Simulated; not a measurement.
Saddle point of CH₃FOS, singlet (CH₂OS ([OH][CH][S]) + HF → CH₂OS ([O][CH][SH]) + HF; bonds formed: H1–F7, S5–H6; bonds broken: H1–O2, H6–F7), PBE0-D4/def2-TZVP structure:

```csv
atom,x (Å),y (Å),z (Å)
H1,-0.9617,0.6286,0.1781
O2,-0.4814,0.5832,-0.8836
C3,0.5323,-0.1525,-0.8064
H4,1.1032,-0.3011,-1.7258
S5,1.0762,-0.9213,0.5896
H6,-0.1138,-0.2829,1.3156
F7,-1.1547,0.4460,1.3325
```

Energies are electronic, without zero-point energy. Barriers and step energies count from the start structure reached by relaxing down the imaginary mode; all methods use the PBE0-D4 structures, on which another method's saddle can fall below an end. Program: an electronic-structure code. Basis: def2-TZVPP, with def2-QZVPP for the basis limit. Cores are frozen in the correlated methods. B3LYP uses VWN-RPA correlation. Extrapolation: Hartree–Fock as exp(−7.88 √X), correlation as X^−2.97.

```json
{"method": "SPW92", "barrier (kcal/mol)": "1.12", "step energy (kcal/mol)": "3.27"}
{"method": "PBE-D4", "barrier (kcal/mol)": "5.61", "step energy (kcal/mol)": "0.11"}
{"method": "BLYP-D4", "barrier (kcal/mol)": "7.45", "step energy (kcal/mol)": "-1.41"}
{"method": "r2SCAN-D4", "barrier (kcal/mol)": "6.87", "step energy (kcal/mol)": "-0.13"}
{"method": "B97M-V", "barrier (kcal/mol)": "11.04", "step energy (kcal/mol)": "-1.27"}
{"method": "PBE0-D4", "barrier (kcal/mol)": "9.05", "step energy (kcal/mol)": "0.13"}
{"method": "B3LYP-D4", "barrier (kcal/mol)": "9.95", "step energy (kcal/mol)": "-1.13"}
{"method": "r2SCAN0-D4", "barrier (kcal/mol)": "9.79", "step energy (kcal/mol)": "0.07"}
{"method": "BHLYP-D4", "barrier (kcal/mol)": "13.81", "step energy (kcal/mol)": "-1.43"}
{"method": "CAM-B3LYP-D4", "barrier (kcal/mol)": "9.96", "step energy (kcal/mol)": "-1.02"}
{"method": "wB97X-V", "barrier (kcal/mol)": "10.50", "step energy (kcal/mol)": "-1.47"}
{"method": "wB97M-V", "barrier (kcal/mol)": "?", "step energy (kcal/mol)": "-0.31"}
{"method": "B2PLYP", "barrier (kcal/mol)": "10.83", "step energy (kcal/mol)": "-1.00"}
{"method": "PBE-QIDH", "barrier (kcal/mol)": "11.13", "step energy (kcal/mol)": "-0.05"}
{"method": "RPA on PBE", "barrier (kcal/mol)": "?", "step energy (kcal/mol)": "-1.32"}
{"method": "HF", "barrier (kcal/mol)": "?", "step energy (kcal/mol)": "-4.02"}
{"method": "MP2", "barrier (kcal/mol)": "11.22", "step energy (kcal/mol)": "-0.41"}
{"method": "CCSD", "barrier (kcal/mol)": "14.11", "step energy (kcal/mol)": "-1.71"}
{"method": "CCSD(T)", "barrier (kcal/mol)": "12.31", "step energy (kcal/mol)": "-0.96"}
```

(1) Fill in the withheld barriers. (An estimate is asked for; the value comes from the calculation.)

T1 diagnostic: at most 0.019.

Results:

(1) The calculation gives: HF 21.60; RPA on PBE 10.92; wB97M-V 11.64 kcal/mol. Each is the energy of the saddle less that of the start structure, by the same method.

For comparison, the barrier by CCSD(T) at an estimated basis limit (MP2 extrapolated from triple and quadruple zeta, plus CCSD(T) − MP2 in triple zeta) is 12.57 kcal/mol.

Labels in which every atom is bracketed show which atoms are joined, not bond orders.

For scale, one of the runs: CCSD(T)/def2-TZVPP, 177 basis functions, launched by `dft run in.yaml --threads 2 --pin off --events-out ev --progress --plain --max-ram 4352MiB`. Hardware: 2 CPU threads of an AMD EPYC 9R45, shared host. Wall time 20 s; peak host memory 1.7 GiB.
